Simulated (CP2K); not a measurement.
# C2H4O2 (1,3-dioxetane): a chain of runs

Wanted: energy and gradient (GFN2-xTB), then energy and gradient, then energy and gradient, then energy and forces, then energy and gradient, then energy and forces of C2H4O2 (1,3-dioxetane). 

The calculation is run with CP2K 2026.2.

2 further runs of the same task are left out: 2 set aside as unsound or not needed.

### 1 The molecule

The species is C2H4O2 (8 atoms), meant as a singlet with charge 0. As SMILES, `C1OCO1`. 

Bond lengths: C1–O2 1.412 Å, O2–C3 1.413 Å, C1–O4 1.413 Å, C3–O4 1.412 Å, C1–H5 1.099 Å, C1–H6 1.099 Å, C3–H7 1.099 Å, C3–H8 1.099 Å. Some angles: C1–O2–C3 87.0°, O2–C1–O4 93.0°, O2–C3–O4 93.0°, C1–O4–C3 87.0°, O2–C1–H5 113.1°, O2–C1–H6 113.1°, O4–C1–H5 113.2°, O4–C1–H6 113.1°, O2–C3–H7 113.1°, O2–C3–H8 113.2°.

### 2 Energy and forces at GFN2-xTB (run 1)

Contents of molecule.xyz:

```xyz
8

C     -0.023830     0.902620    -0.360440
O     -0.963853     0.106783     0.330820
C      0.023830    -0.902550     0.360580
O      0.964110    -0.106620    -0.329800
H     -0.344340     1.162880    -1.379110
H      0.265740     1.807340     0.192220
H     -0.266230    -1.806620    -0.192750
H      0.344580    -1.163820     1.378480
```

Contents of run.inp:

```
&GLOBAL
  PROJECT_NAME run
  RUN_TYPE ENERGY_FORCE
  PRINT_LEVEL MEDIUM
&END

&FORCE_EVAL
  METHOD QUICKSTEP
  &DFT
    &QS
      METHOD XTB
      EPS_DEFAULT 1.0E-10
      &XTB
        GFN_TYPE TBLITE
        &TBLITE
          METHOD GFN2
        &END
        CHECK_ATOMIC_CHARGES F
      &END
    &END
    # no periodic images
    &POISSON
      PERIODIC NONE
      POISSON_SOLVER ANALYTIC
    &END
    # SCF settings
    &SCF
      SCF_GUESS ATOMIC
      EPS_SCF 1.0E-06
      MAX_SCF 150
      ADDED_MOS 4
      &DIAGONALIZATION
        ALGORITHM STANDARD
      &END
      &MIXING
        METHOD DIRECT_P_MIXING
        ALPHA 0.4
      &END
      &SMEAR ON
        METHOD FERMI_DIRAC
        ELECTRONIC_TEMPERATURE [K] 300
      &END
    &END
    # extra output
    &PRINT
      &MOMENTS
        PERIODIC F
        REFERENCE COM
        MAX_MOMENT 1
      &END
      &MO ON
        ENERGIES T
        OCCUPATION_NUMBERS T
        NDIGITS 6
        &EACH
          QS_SCF 0
        &END
        ADD_LAST NUMERIC
      &END
      &HIRSHFELD OFF
      &END
    &END
  &END
  &SUBSYS
    # box in angstrom
    &CELL
      ABC 17.9 19.6 18.8
      PERIODIC NONE
    &END
    &TOPOLOGY
      COORD_FILE_NAME molecule.xyz
      COORD_FILE_FORMAT XYZ
      &CENTER_COORDINATES
      &END
    &END
  &END
  &PRINT
    &FORCES ON
    &END
  &END
&END
```

Command:

```bash
$ OMP_NUM_THREADS=1 cp2k.psmp run.inp > run.out
```

The log of the run:

```text
CP2K| version string:                                       CP2K version 2026.2
[...]
 GLOBAL| Method name                                                        CP2K
[...]
 GLOBAL| Run type                                                   ENERGY_FORCE
[...]
                             - Atoms:                                          8
[...]
                             - Spherical basis functions:                     20
[...]
 Number of electrons:                                                         24
[...]
  *** SCF run converged in    11 steps ***
[...]
  Fermi energy:                                                -0.10261102446907
[...]
 TB_DIPOLE| Moment [Debye]         -0.00028358       0.00031438      -0.00135877
 TB_DIPOLE| Derivative [a.u.]       0.00000000       0.00000000       0.00000000
[...]
 ENERGY| Total FORCE_EVAL ( QS ) energy [hartree]            -14.409306172938923
 FORCES| Atomic forces [hartree/bohr]
 FORCES|   Atom     x               y               z               |f|
 FORCES|      1  6.30620970E-05  1.46761624E-04 -1.21473066E-04   2.00677623E-04
 FORCES|      2  1.88178175E-04 -5.76712098E-05 -1.51788051E-05   1.97401596E-04
 FORCES|      3 -1.00093079E-04 -1.86164255E-04  5.31462216E-05   2.17945579E-04
 FORCES|      4 -1.71797196E-04  2.11517861E-04 -1.00584504E-04   2.90467424E-04
 FORCES|      5  9.09745599E-05 -9.79457434E-05  2.27726518E-04   2.64062694E-04
 FORCES|      6 -3.97106471E-05 -1.61528532E-04 -7.42137833E-05   1.82143042E-04
 FORCES|      7  4.15904621E-05  1.04400504E-04  2.41837740E-05   1.14952541E-04
 FORCES|      8 -7.22043715E-05  4.06297503E-05  6.39364506E-06   8.30970912E-05
 FORCES| Sum    -1.44957830E-16 -1.43954943E-16  8.49777334E-17
 FORCES| Total atomic force                                       2.21262318E-16
[...]
```

It took 0.48 s on 1 thread of Arm Neoverse N1, shared host; peak memory 0.14 GiB.

### 3 Energy and gradient at GFN2-xTB (run 2)

Edit molecule.xyz of step 2 so:

```diff
@@ -3,3 +3,3 @@
 C     -0.023830     0.902620    -0.360440
-O     -0.963853     0.106783     0.330820
+O     -1.210756     0.359098     0.323380
 C      0.023830    -0.902550     0.360580
```

Contents of mol.inp:

```
&GLOBAL
  PROJECT mol
  RUN_TYPE ENERGY_FORCE
  PRINT_LEVEL MEDIUM
&END GLOBAL

&FORCE_EVAL
  METHOD QS
  &DFT
    &QS
      METHOD XTB
      EPS_DEFAULT 1.0E-10
      &XTB
        GFN_TYPE TBLITE
        &TBLITE
          METHOD GFN2
        &END TBLITE
        CHECK_ATOMIC_CHARGES F
      &END XTB
    &END QS
    &POISSON
      PERIODIC NONE
      POISSON_SOLVER ANALYTIC
    &END POISSON
    &SCF
      SCF_GUESS ATOMIC
      EPS_SCF 1.0E-06
      MAX_SCF 150
      ADDED_MOS 4
      &DIAGONALIZATION
        ALGORITHM STANDARD
      &END DIAGONALIZATION
      &MIXING
        METHOD DIRECT_P_MIXING
        ALPHA 0.4
      &END MIXING
      &SMEAR ON
        METHOD FERMI_DIRAC
        ELECTRONIC_TEMPERATURE [K] 300
      &END SMEAR
    &END SCF
    &PRINT
      &MOMENTS
        PERIODIC F
        REFERENCE COM
        MAX_MOMENT 1
      &END MOMENTS
      &MO ON
        ENERGIES T
        OCCUPATION_NUMBERS T
        NDIGITS 6
        &EACH
          QS_SCF 0
        &END EACH
        ADD_LAST NUMERIC
      &END MO
      &HIRSHFELD OFF
      &END HIRSHFELD
    &END PRINT
  &END DFT
  &SUBSYS
    &CELL
      ABC 18.2 19.6 18.8
      PERIODIC NONE
    &END CELL
    &TOPOLOGY
      COORD_FILE_NAME molecule.xyz
      COORD_FILE_FORMAT XYZ
      &CENTER_COORDINATES
      &END CENTER_COORDINATES
    &END TOPOLOGY
  &END SUBSYS
  &PRINT
    &FORCES ON
    &END FORCES
  &END PRINT
&END FORCE_EVAL
```

Command:

```bash
$ OMP_NUM_THREADS=1 cp2k.psmp -i mol.inp > mol.out 2>&1
```

The log of the run:

```text
CP2K| version string:                                       CP2K version 2026.2
[...]
 GLOBAL| Method name                                                        CP2K
[...]
 GLOBAL| Run type                                                   ENERGY_FORCE
[...]
                             - Atoms:                                          8
[...]
                             - Spherical basis functions:                     20
[...]
 Number of electrons:                                                         24
[...]
  *** SCF run converged in    12 steps ***
[...]
  Fermi energy:                                                -0.29420299574592
[...]
 TB_DIPOLE| Moment [Debye]          0.91636464      -0.90358939       0.01253723
 TB_DIPOLE| Derivative [a.u.]       0.00000000       0.00000000       0.00000000
[...]
 ENERGY| Total FORCE_EVAL ( QS ) energy [hartree]            -14.353963635596516
 FORCES| Atomic forces [hartree/bohr]
 FORCES|   Atom     x               y               z               |f|
 FORCES|      1 -2.45827463E-02  2.47136037E-02 -6.19305105E-04   3.48634073E-02
 FORCES|      2  1.06720298E-01 -7.67347853E-02 -1.00077294E-02   1.31824140E-01
 FORCES|      3 -3.78896302E-02  3.00462736E-02  2.36052718E-03   4.84146126E-02
 FORCES|      4 -3.96149337E-02  2.28614500E-03  1.43700025E-02   4.22026824E-02
 FORCES|      5  6.06143475E-03  8.91207114E-04 -1.82176824E-03   6.39171971E-03
 FORCES|      6  5.55032411E-03  4.17416513E-04 -3.15485918E-03   6.39792706E-03
 FORCES|      7 -7.70092774E-03  9.63390259E-03  4.15589672E-04   1.23405463E-02
 FORCES|      8 -8.54381920E-03  8.74623679E-03 -1.54245748E-03   1.23236634E-02
 FORCES| Sum    -3.53883589E-16 -4.85722573E-17 -2.12503626E-17
 FORCES| Total atomic force                                       3.57832973E-16
[...]
```

Wall time 0.46 s (1 thread of Arm Neoverse N1, shared host); peak memory 0.14 GiB.

### 4 Energy and gradient at GFN2-xTB (run 3)

Edit molecule.xyz of step 3 so:

```diff
@@ -3,3 +3,3 @@
 C     -0.023830     0.902620    -0.360440
-O     -1.210756     0.359098     0.323380
+O     -1.457659     0.611414     0.315940
 C      0.023830    -0.902550     0.360580
```

Contents of calc.inp:

```
&FORCE_EVAL
   METHOD QUICKSTEP
   &DFT
      &QS
         METHOD XTB
         EPS_DEFAULT 1.0E-10
         &XTB
            GFN_TYPE TBLITE
            &TBLITE
               METHOD GFN2
            &END TBLITE
            CHECK_ATOMIC_CHARGES F
         &END XTB
      &END QS
      &POISSON
         PERIODIC NONE
         POISSON_SOLVER ANALYTIC
      &END POISSON
      &SCF
         SCF_GUESS ATOMIC
         EPS_SCF 1.0E-06
         MAX_SCF 150
         ADDED_MOS 4
         &DIAGONALIZATION
            ALGORITHM STANDARD
         &END DIAGONALIZATION
         &MIXING
            METHOD DIRECT_P_MIXING
            ALPHA 0.4
         &END MIXING
         &SMEAR ON
            METHOD FERMI_DIRAC
            ELECTRONIC_TEMPERATURE [K] 300
         &END SMEAR
      &END SCF
      &PRINT
         &MOMENTS
            PERIODIC F
            REFERENCE COM
            MAX_MOMENT 1
         &END MOMENTS
         &MO ON
            ENERGIES T
            OCCUPATION_NUMBERS T
            NDIGITS 6
            &EACH
               QS_SCF 0
            &END EACH
            ADD_LAST NUMERIC
         &END MO
         &HIRSHFELD OFF
         &END HIRSHFELD
      &END PRINT
   &END DFT
   &SUBSYS
      &CELL
         ABC 18.4 19.6 18.8
         PERIODIC NONE
      &END CELL
      &TOPOLOGY
         COORD_FILE_NAME molecule.xyz
         COORD_FILE_FORMAT XYZ
         &CENTER_COORDINATES
         &END CENTER_COORDINATES
      &END TOPOLOGY
   &END SUBSYS
   &PRINT
      &FORCES ON
      &END FORCES
   &END PRINT
&END FORCE_EVAL

&GLOBAL
   PROJECT calc
   RUN_TYPE ENERGY_FORCE
   PRINT_LEVEL MEDIUM
&END GLOBAL
```

Command:

```bash
$ OMP_NUM_THREADS=1 cp2k.psmp -i calc.inp > calc.out 2>&1
```

The log of the run:

```text
CP2K| version string:                                       CP2K version 2026.2
[...]
 GLOBAL| Method name                                                        CP2K
[...]
 GLOBAL| Run type                                                   ENERGY_FORCE
[...]
                             - Atoms:                                          8
[...]
                             - Spherical basis functions:                     20
[...]
 Number of electrons:                                                         24
[...]
  *** SCF run converged in    16 steps ***
[...]
  Fermi energy:                                                -0.38292542286838
[...]
 TB_DIPOLE| Moment [Debye]          1.93049076      -1.56183232      -0.11186328
 TB_DIPOLE| Derivative [a.u.]       0.00000000       0.00000000       0.00000000
[...]
 ENERGY| Total FORCE_EVAL ( QS ) energy [hartree]            -14.262533060112702
 FORCES| Atomic forces [hartree/bohr]
 FORCES|   Atom     x               y               z               |f|
 FORCES|      1 -5.21112959E-02  3.54797256E-02  5.63793925E-03   6.32944267E-02
 FORCES|      2  1.20518854E-01 -7.14238771E-02 -1.75567370E-02   1.41189246E-01
 FORCES|      3 -9.63878421E-03  2.20504429E-02 -5.33132259E-03   2.46485536E-02
 FORCES|      4 -5.07843102E-02 -6.41801112E-03  2.22920871E-02   5.58316592E-02
 FORCES|      5  8.31649595E-03 -2.44416608E-03 -3.58353181E-04   8.67562504E-03
 FORCES|      6  7.25275581E-03 -3.52533863E-03 -3.16576378E-03   8.66328688E-03
 FORCES|      7 -1.17591345E-02  1.31793561E-02 -7.92564358E-04   1.76805212E-02
 FORCES|      8 -1.17945805E-02  1.31018683E-02 -7.25285412E-04   1.76436142E-02
 FORCES| Sum     1.23165367E-16  5.72458747E-17  1.48969378E-16
 FORCES| Total atomic force                                       2.01590361E-16
[...]
```

Run time: 0.47 s. Hardware: 1 thread of Arm Neoverse N1, shared host; peak memory 0.14 GiB.

(Continued in part 2 of 2.)
